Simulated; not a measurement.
Relaxation path of [formaldehyde]+ (intended: bonds C1–O2, C1–H3, C1–H4) (bond C1-H3 stretched by 1.4 A). Method: Hartree-Fock/def2-TZVP, unrestricted as run.

```xyz
4

C      0.2394     0.2555    -0.0004
O      1.4119     0.0416    -0.0046
H     -1.4704    -1.5722     0.0023
H     -0.1810     1.2751     0.0026
```
Charge +1, spin multiplicity 2.

Energy above the end point at the optimiser's evaluations (trial steps that it rejected included):

(evaluation, kcal/mol): (1, 38.60); (2, 25.39); (3, 12.38); (4, 3.93); (5, 2.31); (6, 0.74); (7, 0.32); (8, 0.12); (9, 0.01); (10, 0.00); (11, 0.00); (12, 0.00); (13, 0.00)

Distances along the way (Å):

```
evaluation  H3–H4  C1–H3
----------  -----  -----
1            3.13   2.50
3            2.70   2.21
5            2.35   2.23
8            2.78   2.94
10           2.91   3.05
13           2.96   3.10
```

Outcome: it ends as a complex of CHO + H (closest contact H3···H4 3.0 Å, total charge +1); minimum of the loosely bound pieces (Cs). Which piece holds the charge and spin is not read from the run. Distances between the pieces and their soft modes are only loosely converged. Another start of this set ends 33.5 kcal/mol lower at this level (the intended structure, bonds C1–O2, C1–H3, C1–H4; C2v). <S²> = 0.75.
